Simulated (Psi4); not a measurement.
# C2H3N3 (1H-1,2,4-triazole) at HSE06/def2-SVP

Aim: the energy change on altering one bond length of C2H3N3 (1H-1,2,4-triazole) at HSE06/def2-SVP, from 2 runs. 

The calculation is run with Psi4 1.11.

## Step 1: The structure to begin with

C2H3N3 has 8 atoms, charge 0, and is taken as a singlet. As SMILES, `c1nc[nH]n1`. The shape is that of a PBE0-D4/def2-TZVP optimisation.

Bond lengths: C1–N2 1.355 Å, N2–C3 1.313 Å, C3–N4 1.340 Å, C1–N5 1.316 Å, N4–N5 1.340 Å, C1–H6 1.079 Å, C3–H7 1.080 Å, N4–H8 1.005 Å. Some angles: C1–N2–C3 102.7°, N2–C1–N5 115.0°, N2–C3–N4 109.8°, C3–N4–N5 110.5°, C1–N5–N4 102.0°, N2–C1–H6 123.3°, N5–C1–H6 121.6°, N2–C3–H7 126.7°, N4–C3–H7 123.6°, C3–N4–H8 129.4°.

## Step 2: The energy at HSE06/def2-SVP

calc.inp

```
memory 2.2 GB

molecule {
  0 1
  C     -1.00336898     2.08438681    -0.31116230
  N      1.44734124     1.80559552     0.37618778
  C      1.70525106    -0.65923096     0.48524387
  N     -0.48832413    -1.77721183    -0.10926396
  N     -2.25599284    -0.04038345    -0.62820166
  H     -1.89014186     3.90033803    -0.58573951
  H      3.39899369    -1.68675064     0.97283101
  H     -0.91375817    -3.62674348    -0.19991413
  units bohr
  symmetry c1
}

set basis def2-SVP
set puream true
set e_convergence 1e-09
set d_convergence 1e-08
set scf_type pk
set dft_radial_points 99
set dft_spherical_points 590

E, wfn = energy("hse06", return_wfn=True)
oeprop(wfn, "QUADRUPOLE", "DIPOLE", "LOWDIN_CHARGES", title="HSE06")
```

The run is started by

```
$ psi4 -i calc.inp -o calc.out -n 1
```

calc.out:

```text
[...]
  Running in c1 symmetry.
[...]
  Nuclear repulsion =  166.512759371172848
[...]
  Multiplicity = 1
[...]
  Nalpha       = 18
  Nbeta        = 18
[...]
    Number of basis functions: 85
[...]
   @RKS iter   1:  -241.64130787236803    1.60846e-01   6.88902e-03 ADIIS/DIIS
[...]
   @RKS iter  12:  -241.82352642653620    1.34150e-11   6.41519e-09 DIIS
[...]
    Orbital Energies [Eh]
    ---------------------
    Doubly Occupied:
       1A    -14.470002     2A    -14.401343     3A    -14.368314
       4A    -10.290426     5A    -10.262140     6A     -1.099375
       7A     -0.905184     8A     -0.837879     9A     -0.650775
      10A     -0.627383    11A     -0.575655    12A     -0.475765
      13A     -0.474379    14A     -0.425564    15A     -0.328205
      16A     -0.305545    17A     -0.278203    18A     -0.274372
[...]
  @RKS Final Energy:  -241.82352642653620
   => Energetics <=
    Nuclear Repulsion Energy =            166.5127593711728480
    One-Electron Energy =                -656.4188078220020088
    Two-Electron Energy =                 273.2685607563993244
    DFT Exchange-Correlation Energy =     -25.1860387321063328
    Empirical Dispersion Energy =           0.0000000000000000
    VV10 Nonlocal Energy =                  0.0000000000000000
    Total Energy =                       -241.8235264265362048
[...]
 Multipole Moments:
 ------------------------------------------------------------------------------------
     Multipole            Electronic (a.u.)      Nuclear  (a.u.)        Total (a.u.)
 ------------------------------------------------------------------------------------
 L = 1.  Multiply by 2.5417464519 to convert [e a0] to [Debye]
 Dipole X            :         -0.3021301            0.4936342            0.1915041
 Dipole Y            :         -0.1117169           -1.0343636           -1.1460805
 Dipole Z            :         -0.0825219            0.1531891            0.0706672
 Magnitude           :                                                    1.1641169
 L = 2.  Multiply by 1.3450342976 to convert [e a0^2] to [Debye ang]
 Quadrupole XX       :       -114.0528372           90.9075763          -23.1452609
 Quadrupole XY       :          0.3682166           -3.2559969           -2.8877802
[...]
```

Wall time 25 s (1 thread of Intel Xeon 6975P-C (Granite Rapids), shared host); peak memory 1.3 GiB.

## Step 3: The distorted shape, same level

run.py

```python
import psi4

psi4.set_memory('2200 MB')
psi4.set_num_threads(1)
psi4.set_output_file('run.log', False)

molecule = psi4.geometry("""
0 1
C     -1.606468     1.755474    -0.474273
N     -0.309608     1.607944    -0.110543
C     -0.173128     0.303614    -0.052833
N     -1.333918    -0.287996    -0.367433
N     -2.269328     0.631094    -0.642043
H     -2.075728     2.716434    -0.619573
H      1.798670    -0.892590     0.514800
H     -1.559048    -1.266726    -0.415403
units angstrom
symmetry c1
no_reorient
no_com
""")

psi4.set_options({
    'basis': 'def2-SVP',
    'reference': 'rks',
    'puream': True,
    'e_convergence': 1e-09,
    'd_convergence': 1e-08,
    'scf_type': 'pk',
    'dft_radial_points': 99,
    'dft_spherical_points': 590,
})

energy_value, wavefunction = psi4.energy("hse06", return_wfn=True)
psi4.oeprop(wavefunction, "MAYER_INDICES", "MULLIKEN_CHARGES", "LOWDIN_CHARGES")
print(f'total energy {energy_value:.8f} hartree = {energy_value * 27.211386:.5f} eV')
for k, v in sorted(psi4.core.scalar_variables().items()):
    print(f'{k:45s} {v:18.10f}')
```

The run is started by

```
$ python run.py
```

run.log:

```text
[...]
  Running in c1 symmetry.
[...]
  Nuclear repulsion =  162.975303606750941
[...]
  Multiplicity = 1
[...]
  Nalpha       = 18
  Nbeta        = 18
[...]
    Number of basis functions: 85
[...]
   @RKS iter   1:  -241.25370314464590    3.14251e-01   8.22070e-03 DIIS/ADIIS
[...]
   @RKS iter  14:  -241.62867992491380    4.14957e-12   8.82098e-09 DIIS
[...]
    Orbital Energies [Eh]
    ---------------------
    Doubly Occupied:
       1A    -14.485082     2A    -14.413984     3A    -14.390548
       4A    -10.338305     5A    -10.280622     6A     -1.113006
       7A     -0.919712     8A     -0.844379     9A     -0.654686
      10A     -0.637960    11A     -0.553601    12A     -0.486931
      13A     -0.459268    14A     -0.361780    15A     -0.319046
      16A     -0.303107    17A     -0.284866    18A     -0.284199
[...]
  @RKS Final Energy:  -241.62867992491380
   => Energetics <=
    Nuclear Repulsion Energy =            162.9753036067509413
    One-Electron Energy =                -648.9095555896943779
    Two-Electron Energy =                 269.3233575049479782
    DFT Exchange-Correlation Energy =     -25.0177854469183103
    Empirical Dispersion Energy =           0.0000000000000000
    VV10 Nonlocal Energy =                  0.0000000000000000
    Total Energy =                       -241.6286799249137971
[...]
 Multipole Moments:
 ------------------------------------------------------------------------------------
     Multipole            Electronic (a.u.)      Nuclear  (a.u.)        Total (a.u.)
 ------------------------------------------------------------------------------------
 L = 1.  Multiply by 2.5417464519 to convert [e a0] to [Debye]
 Dipole X            :         75.3448207          -75.4069888           -0.0621681
 Dipole Y            :        -51.1161287           50.2080200           -0.9081086
 Dipole Z            :         21.7715864          -21.7752102           -0.0036238
 Magnitude           :                                                    0.9102413
[...]
  Mulliken Charges: (a.u.)
   Center  Symbol    Alpha    Beta     Spin     Total
       1     C     2.95573  2.95573  0.00000  0.08854
       2     N     3.61093  3.61093  0.00000 -0.22185
       3     C     2.95973  2.95973  0.00000  0.08053
       4     N     3.52963  3.52963  0.00000 -0.05926
       5     N     3.57420  3.57420  0.00000 -0.14839
       6     H     0.47359  0.47359  0.00000  0.05283
       7     H     0.48004  0.48004  0.00000  0.03991
       8     H     0.41615  0.41615  0.00000  0.16770
   Total alpha = 18.00000, Total beta = 18.00000, Total charge = -0.00000
[...]
```

On the terminal:

```text
total energy -241.62867992 hartree = -6575.05128 eV
CURRENT ENERGY                                   -241.6286799249
CURRENT REFERENCE ENERGY                         -241.6286799249
DD SOLVATION ENERGY                                 0.0000000000
DFT FUNCTIONAL TOTAL ENERGY                      -241.6286799249
DFT TOTAL ENERGY                                 -241.6286799249
DFT VV10 ENERGY                                     0.0000000000
DFT XC ENERGY                                     -25.0177854469
GRID ELECTRONS ALPHA                               18.0000004643
GRID ELECTRONS BETA                                18.0000004643
GRID ELECTRONS TOTAL                               36.0000009287
NUCLEAR REPULSION ENERGY                          162.9753036068
ONE-ELECTRON ENERGY                              -648.9095555897
PCM POLARIZATION ENERGY                             0.0000000000
PE ENERGY                                           0.0000000000
SCF ITERATION ENERGY                             -241.6286799249
SCF ITERATIONS                                     14.0000000000
SCF TOTAL ENERGY                                 -241.6286799249
TWO-ELECTRON ENERGY                               269.3233575049
XC GRID RADIAL POINTS                              99.0000000000
XC GRID SPHERICAL POINTS                          590.0000000000
XC GRID TOTAL POINTS                           439970.0000000000
```

It took 28 s on 1 thread of Intel Xeon 6975P-C (Granite Rapids), shared host; peak memory 1.3 GiB.

## Step 4: Outcome

Level: HSE06/def2-SVP.

| quantity | value |
| --- | --- |
| first shape: total energy | -241.82353 Eh |
| first shape: dipole moment | 2.96 D |
| first shape: HOMO energy | -7.47 eV |
| first shape: LUMO energy | -0.15 eV |
| first shape: HOMO–LUMO gap | 7.32 eV |
| distorted shape: total energy | -241.62868 Eh |
| distorted shape: dipole moment | 2.31 D |
| distorted shape: HOMO energy | -7.73 eV |
| distorted shape: LUMO energy | -4.60 eV |
| distorted shape: HOMO–LUMO gap | 3.13 eV |
| energy change with the C3–H7 bond stretched from 1.080 to 2.375 Å | 5.302 eV |

One bond (distorted shape) is far stretched, which a spin-restricted single reference describes badly; a broken-symmetry solution may lie lower. With the C3–H7 bond stretched from 1.080 to 2.375 Å the energy rises by 5.30 eV (122 kcal/mol). The first shape isn't relaxed at this level, so the change isn't measured from a minimum. A restricted reference can't describe the breaking bond well at this length. Mulliken charges (distorted shape) run from -0.22 on N2 to +0.17 on H8; they depend strongly on the basis.
